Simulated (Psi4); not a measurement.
# H2O2 (hydrogen peroxide): HF/def2-TZVPP, part 2 of 2

Psi4 1.11.

### 3 The doublet cation: energy and forces at UHF/def2-TZVPP

Input file h2o2.inp:

```
memory 1600 mb

molecule m {
  1 2
  O
  O 1 1.425554
  H 1 0.964977 2 101.08665
  H 2 0.964981 1 101.08205 3 113.39133
  units angstrom
  symmetry c1
}

set {
  basis def2-TZVPP
  reference uhf
  puream true
  e_convergence 1e-09
  d_convergence 1e-08
  scf_type pk
  maxiter 100
}

e_tot, wfn = gradient('scf', return_wfn=True)
oeprop(wfn, 'WIBERG_LOWDIN_INDICES', 'MULLIKEN_CHARGES', 'LOWDIN_CHARGES')
```

Command:

```bash
$ psi4 -i h2o2.inp -o h2o2.out -n 1
```

h2o2.out:

```text
Psi4 1.11 release

gradient() will perform analytic gradient computation.

   => Loading Basis Set <=

    Name: DEF2-TZVPP
    Role: ORBITAL
    Keyword: BASIS

         ---------------------------------------------------------
                                   SCF
                              UHF Reference
                        1 Threads,   1525 MiB Core
         ---------------------------------------------------------

  ==> Geometry <==

    Molecular point group: c1
    Full point group: C1

    Geometry (in Angstrom), charge = 1, multiplicity = 2:

       Center              X                  Y                   Z               Mass
    ------------   -----------------  -----------------  -----------------  -----------------
         O            0.025759370240    -0.016922975848    -0.712774769532    15.994914619570
         O            0.025759370240    -0.016922975848     0.712779230468    15.994914619570
         H            0.025759370240     0.930045136309    -0.898333399316     1.007825032230
         H           -0.843399167764    -0.392885321592     0.898262601038     1.007825032230

  Running in c1 symmetry.

  Rotational constants: A =     10.20079  B =      0.91052  C =      0.88068 [cm^-1]
  Rotational constants: A = 305812.08564  B =  27296.64293  C =  26402.17462 [MHz]
  Nuclear repulsion =   37.283116946774129

  Charge       = 1
  Multiplicity = 2
  Electrons    = 17
  Nalpha       = 9
  Nbeta        = 8

  ==> Algorithm <==

  SCF Algorithm Type is PK.
  DIIS enabled.
  MOM disabled.
  Fractional occupation disabled.
  Guess Type is SAD.
  Energy threshold   = 1.00e-09
  Density threshold  = 1.00e-08
  Integral threshold = 1.00e-12

  ==> Primary Basis <==

  Basis Set: DEF2-TZVPP
    Blend: DEF2-TZVPP
    Number of shells: 34
    Number of basis functions: 90
    Number of Cartesian functions: 102
    Spherical Harmonics?: true
    Max angular momentum: 3

  ==> Integral Setup <==

  Using in-core PK algorithm.
   Calculation information:
      Number of atoms:                   4
      Number of AO shells:              34
      Number of primitives:             56
      Number of atomic orbitals:       102
      Number of basis functions:        90

      Integral cutoff                 1.00e-12
      Number of threads:                 1

  Performing in-core PK
  Using 16773120 doubles for integral storage.
  We computed 175442 shell quartets total.
  Whereas there are 177310 unique shell quartets.

  ==> DiskJK: Disk-Based J/K Matrices <==

    J tasked:                  Yes
    K tasked:                  Yes
    wK tasked:                  No
    Memory [MiB]:             1144
    Schwarz Cutoff:          1E-12

  Minimum eigenvalue in the overlap matrix is 2.4552344757E-03.
  Reciprocal condition number of the overlap matrix is 4.3001411485E-04.
    Using symmetric orthogonalization.

  ==> Pre-Iterations <==

  SCF Guess: Superposition of Atomic Densities via on-the-fly atomic UHF (no occupation information).

   -------------------------
    Irrep   Nso     Nmo
   -------------------------
     A         90      90
   -------------------------
    Total      90      90
   -------------------------

  ==> Iterations <==

                        Total Energy        Delta E     RMS |[F,P]|

   @UHF iter SAD:  -150.05059223845674   -1.50051e+02   0.00000e+00
   @UHF iter   1:  -150.36749016846534   -3.16898e-01   4.03151e-03 ADIIS/DIIS
   @UHF iter   2:  -150.42894623708310   -6.14561e-02   1.27948e-03 ADIIS/DIIS
   @UHF iter   3:  -150.43404991101090   -5.10367e-03   3.95217e-04 ADIIS/DIIS
   @UHF iter   4:  -150.43492413426139   -8.74223e-04   1.29035e-04 ADIIS/DIIS
   @UHF iter   5:  -150.43506601342574   -1.41879e-04   5.30539e-05 DIIS
   @UHF iter   6:  -150.43510043463573   -3.44212e-05   2.07685e-05 DIIS
   @UHF iter   7:  -150.43510756884015   -7.13420e-06   8.11223e-06 DIIS
   @UHF iter   8:  -150.43510891798081   -1.34914e-06   2.20223e-06 DIIS
   @UHF iter   9:  -150.43510900630469   -8.83239e-08   7.86958e-07 DIIS
   @UHF iter  10:  -150.43510901171749   -5.41280e-09   5.48447e-07 DIIS
   @UHF iter  11:  -150.43510901429104   -2.57356e-09   2.01137e-07 DIIS
   @UHF iter  12:  -150.43510901497248   -6.81439e-10   6.13055e-08 DIIS
   @UHF iter  13:  -150.43510901505428   -8.17977e-11   4.52823e-08 DIIS
   @UHF iter  14:  -150.43510901509919   -4.49063e-11   4.99316e-08 DIIS
   @UHF iter  15:  -150.43510901500062    9.85665e-11   3.40745e-08 DIIS
   @UHF iter  16:  -150.43510901496933    3.12923e-11   2.48118e-08 DIIS
   @UHF iter  17:  -150.43510901497947   -1.01466e-11   2.40576e-08 DIIS
   @UHF iter  18:  -150.43510901499201   -1.25340e-11   2.42712e-08 DIIS
   @UHF iter  19:  -150.43510901496728    2.47269e-11   2.35065e-08 DIIS
   @UHF iter  20:  -150.43510901484396    1.23322e-10   1.92098e-08 DIIS
   @UHF iter  21:  -150.43510901471092    1.33042e-10   1.25234e-08 DIIS
   @UHF iter  22:  -150.43510901467681    3.41061e-11   9.56720e-09 DIIS
  Energy and wave function converged.

  ==> Post-Iterations <==

   @Spin Contamination Metric:   2.325441809E-02
   @S^2 Expected:                7.500000000E-01
   @S^2 Observed:                7.732544181E-01
   @S   Expected:                5.000000000E-01
   @S   Observed:                5.000000000E-01

    Orbital Energies [Eh]
    ---------------------

    Alpha Occupied:

       1A    -21.094200     2A    -21.093874     3A     -1.929855
       4A     -1.653126     5A     -1.161748     6A     -1.128451
       7A     -1.056031     8A     -0.970704     9A     -0.943234

    Alpha Virtual:

      10A     -0.151590    11A     -0.119563    12A     -0.059185
      13A      0.232794    14A      0.239907    15A      0.247317
      16A      0.269187    17A      0.300865    18A      0.320808
      19A      0.375443    20A      0.398211    21A      0.451013
      22A      0.517679    23A      0.548751    24A      0.597628
      25A      0.667750    26A      0.762116    27A      1.088260
      28A      1.109944    29A      1.290750    30A      1.386893
      31A      1.575766    32A      1.649054    33A      1.672921
      34A      1.699959    35A      1.761885    36A      1.884220
      37A      1.948059    38A      1.998971    39A      2.282830
      40A      2.365014    41A      2.477884    42A      2.577892
      43A      2.606293    44A      2.723941    45A      2.755219
      46A      3.126432    47A      3.134154    48A      3.215061
      49A      3.237659    50A      3.273531    51A      3.292554
      52A      3.476993    53A      3.503812    54A      3.572381
      55A      3.736659    56A      3.866669    57A      3.953000
      58A      3.958339    59A      4.064086    60A      4.131954
      61A      4.204719    62A      4.265173    63A      4.768648
      64A      4.802653    65A      4.922035    66A      4.981317
      67A      5.094657    68A      5.294235    69A      5.559371
      70A      5.922175    71A      5.936797    72A      6.209358
      73A      6.340552    74A      6.402220    75A      6.451660
      76A      6.456192    77A      6.634369    78A      6.640233
      79A      6.677843    80A      6.705417    81A      6.830655
      82A      6.906353    83A      7.015036    84A      7.145917
      85A      7.351513    86A      7.493182    87A      7.535936
      88A      8.259287    89A     44.352619    90A     44.905353

    Beta Occupied:

       1A    -21.066356     2A    -21.065899     3A     -1.854622
       4A     -1.557664     5A     -1.100329     6A     -1.086710
       7A     -0.946286     8A     -0.808142

    Beta Virtual:

       9A     -0.349364    10A     -0.123370    11A     -0.115253
      12A     -0.047175    13A      0.247716    14A      0.248472
      15A      0.273820    16A      0.278809    17A      0.318116
      18A      0.370128    19A      0.386377    20A      0.405251
      21A      0.450235    22A      0.522292    23A      0.558978
      24A      0.604408    25A      0.675000    26A      0.772391
      27A      1.095691    28A      1.123717    29A      1.318463
      30A      1.395399    31A      1.613741    32A      1.660478
      33A      1.702054    34A      1.724913    35A      1.799558
      36A      1.918243    37A      1.985063    38A      2.008794
      39A      2.292724    40A      2.374479    41A      2.564931
      42A      2.625215    43A      2.633788    44A      2.772437
      45A      2.774859    46A      3.131893    47A      3.136883
      48A      3.223581    49A      3.241317    50A      3.281700
      51A      3.305061    52A      3.484605    53A      3.511732
      54A      3.577484    55A      3.740227    56A      3.873241
      57A      3.959956    58A      3.964186    59A      4.071609
      60A      4.142805    61A      4.215008    62A      4.287360
      63A      4.781439    64A      4.816101    65A      4.953521
      66A      5.011541    67A      5.116351    68A      5.313400
      69A      5.582881    70A      5.954606    71A      5.963947
      72A      6.243424    73A      6.393495    74A      6.457829
      75A      6.474837    76A      6.504136    77A      6.661594
      78A      6.668689    79A      6.702120    80A      6.738653
      81A      6.882544    82A      6.943975    83A      7.031345
      84A      7.169849    85A      7.367358    86A      7.508683
      87A      7.546192    88A      8.269278    89A     44.369582
      90A     44.921896

    Final Occupation by Irrep:
              A
    DOCC [     8 ]
    SOCC [     1 ]
    NA   [     9 ]
    NB   [     8 ]

  @UHF Final Energy:  -150.43510901467681

   => Energetics <=

    Nuclear Repulsion Energy =             37.2831169467741290
    One-Electron Energy =                -274.9192222786281832
    Two-Electron Energy =                  87.2009963171772426
    Total Energy =                       -150.4351090146768115

  UHF NO Occupations:
  HONO-2 :    7  A 1.9989545
  HONO-1 :    8  A 1.9903389
  HONO-0 :    9  A 1.0000000
  LUNO+0 :   10  A 0.0096611
  LUNO+1 :   11  A 0.0010455
  LUNO+2 :   12  A 0.0005449
  LUNO+3 :   13  A 0.0001847

Computation Completed

Properties will be evaluated at   0.000000,   0.000000,   0.000000 [a0]

Properties computed using the SCF density matrix

 Multipole Moments:

 ------------------------------------------------------------------------------------
     Multipole            Electronic (a.u.)      Nuclear  (a.u.)        Total (a.u.)
 ------------------------------------------------------------------------------------

 L = 1.  Multiply by 2.5417464519 to convert [e a0] to [Debye]
 Dipole X            :          0.0950011           -0.7662648           -0.6712637
 Dipole Y            :         -0.0624068            0.5034083            0.4410015
 Dipole Z            :          0.0000496           -0.0000663           -0.0000168
 Magnitude           :                                                    0.8031670

 ------------------------------------------------------------------------------------

	total time  =          6 seconds =       0.10 minutes

         ------------------------------------------------------------
                                   SCF GRAD
         ------------------------------------------------------------

  ==> Geometry <==

    Molecular point group: c1
    Full point group: C1

    Geometry (in Angstrom), charge = 1, multiplicity = 2:

       Center              X                  Y                   Z               Mass
    ------------   -----------------  -----------------  -----------------  -----------------
         O            0.025759370240    -0.016922975848    -0.712774769532    15.994914619570
         O            0.025759370240    -0.016922975848     0.712779230468    15.994914619570
         H            0.025759370240     0.930045136309    -0.898333399316     1.007825032230
         H           -0.843399167764    -0.392885321592     0.898262601038     1.007825032230

  Nuclear repulsion =   37.283116946774129

  ==> Basis Set <==

  Basis Set: DEF2-TZVPP
    Blend: DEF2-TZVPP
    Number of shells: 34
    Number of basis functions: 90
    Number of Cartesian functions: 102
    Spherical Harmonics?: true
    Max angular momentum: 3

  ==> DirectJKGrad: Integral-Direct SCF Gradients <==

    Gradient:                    1
    J tasked:                  Yes
    K tasked:                  Yes
    wK tasked:                  No
    Integrals threads:           1
    Schwarz Cutoff:          1E-12

  -Total Gradient:
     Atom            X                  Y                   Z
    ------   -----------------  -----------------  -----------------
       1        0.027895937367     0.008157282499    -0.134698756304
       2        0.003598231476    -0.028843005145     0.134709837286
       3       -0.028716673409    -0.009400309592     0.006873088422
       4       -0.002777495433     0.030086032237    -0.006884169403

	total time  =          3 seconds =       0.05 minutes

Properties will be evaluated at   0.000000,   0.000000,   0.000000 [a0]
OEProp: No title given, name of density matrix used for the following properties is 'SCF alpha density'
  Mulliken Charges: (a.u.)
   Center  Symbol    Alpha    Beta     Spin     Total
       1     O     4.18515  3.67736  0.50779  0.13749
       2     O     4.18517  3.67731  0.50786  0.13752
       3     H     0.31484  0.32266 -0.00782  0.36249
       4     H     0.31484  0.32266 -0.00782  0.36250

   Total alpha =  9.00000, Total beta =  8.00000, Total charge =  1.00000

  Lowdin Charges: (a.u.)
   Center  Symbol    Alpha    Beta     Spin     Total
       1     O     3.97297  3.49567  0.47730  0.53136
       2     O     3.97299  3.49563  0.47736  0.53137
       3     H     0.52702  0.50435  0.02267 -0.03137
       4     H     0.52702  0.50435  0.02267 -0.03136

  Total alpha =  9.00000, Total beta =  8.00000, Total charge =  1.00000

  Wiberg Bond Indices using Orthogonal Lowdin Orbitals:

  Total Bond Index:
  Irrep: 1 Size: 4 x 4

                 1                   2                   3                   4

    1     0.00000000000000     1.63398414954525     1.31085579853408     0.15970448737998
    2     1.63398414954525     0.00000000000000     0.15969134209999     1.31084175721164
    3     1.31085579853408     0.15969134209999     0.00000000000000     0.01579581446520
    4     0.15970448737998     1.31084175721164     0.01579581446520     0.00000000000000

  Alpha Contribution:
  Irrep: 1 Size: 4 x 4

                 1                   2                   3                   4

    1     0.00000000000000     0.63663512413820     0.69671916926328     0.06284925439493
    2     0.63663512413820     0.00000000000000     0.06284375155055     0.69671467835363
    3     0.69671916926328     0.06284375155055     0.00000000000000     0.00620521712100
    4     0.06284925439493     0.69671467835363     0.00620521712100     0.00000000000000

  Beta Contribution:
  Irrep: 1 Size: 4 x 4

                 1                   2                   3                   4

    1     0.00000000000000     0.99734902540705     0.61413662927080     0.09685523298505
    2     0.99734902540705     0.00000000000000     0.09684759054944     0.61412707885801
    3     0.61413662927080     0.09684759054944     0.00000000000000     0.00959059734420
    4     0.09685523298505     0.61412707885801     0.00959059734420     0.00000000000000

  Atomic Valences:

 #  #
 Irrep: 1
      1:    3.104544435459305
      2:    3.104517248856878
      3:    1.486342955099270
      4:    1.486342059056823

    Psi4 run time: 0:00:09.42
```

It took 12 s on 1 thread of AMD EPYC 7R43 (Zen 3), shared host; peak memory 0.31 GiB.

### 4 What came out

What follows sums up all 2 parts.

Level: HF/def2-TZVPP.

```
                                          quantity          value
                        singlet H2O2: total energy  -150.84575 Eh
                       singlet H2O2: dipole moment         1.90 D
                         singlet H2O2: HOMO energy      -13.10 eV
                         singlet H2O2: LUMO energy        3.62 eV
                       singlet H2O2: HOMO–LUMO gap       16.72 eV
                      doublet cation: total energy  -150.43511 Eh
doublet cation: HOMO energy (highest over α and β)      -21.99 eV
 doublet cation: LUMO energy (lowest over α and β)       -9.51 eV
                              doublet cation: ⟨S²⟩          0.773
          doublet cation: largest force on an atom     7.086 eV/Å
vertical ionisation energy (to the doublet cation)      11.174 eV
```

In words: The vertical ionisation energy comes to 11.17 eV (1078 kJ/mol). −ε(HOMO) before ionisation, 13.10 eV, is 1.93 eV above this ionisation energy.
